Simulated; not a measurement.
**Smallest direct gap on the k points sampled of 1T (CdI2-type) SnSe2 at several levels of theory**

No measured value is used here.

| level (code) | value (eV) | cell (Å³/atom) |
|---|---|---|
| PBE-D3(BJ) | 0.83 | 25.57 |
| r²SCAN+SOC | ___ | 25.74 |
| PBE0+SOC | 2.41 | 25.74 |
| G0W0@PBEsol | 1.70 | 25.74 |

Task: What belongs in the gaps?

Result: 
- r²SCAN+SOC, value (eV): 1.47

At these levels the smallest gap is indirect and lower: PBE-D3(BJ) 0.35, r²SCAN+SOC 0.77, PBE0+SOC 1.85, G0W0@PBEsol 1.06 eV. Computed values are for a static lattice. Spin–orbit coupling is included only where a level's name says +SOC; with heavier elements it mostly lowers gaps and can invert bands.  G0W0@PBEsol: filled d or f shells below the valence bands can shift G0W0 gaps through exchange with them, which wasn't tested here. G0W0@PBEsol: the correction to the complete basis was taken at k points off the band edges. Values are at the measured cell (atoms relaxed with PBEsol); PBE-D3(BJ) at the level's own equilibrium cell. Cutoffs and k meshes differ between the levels. The program's density-functional and Hartree–Fock values are scalar-relativistic unless marked +SOC, with PAW data made under PBE.
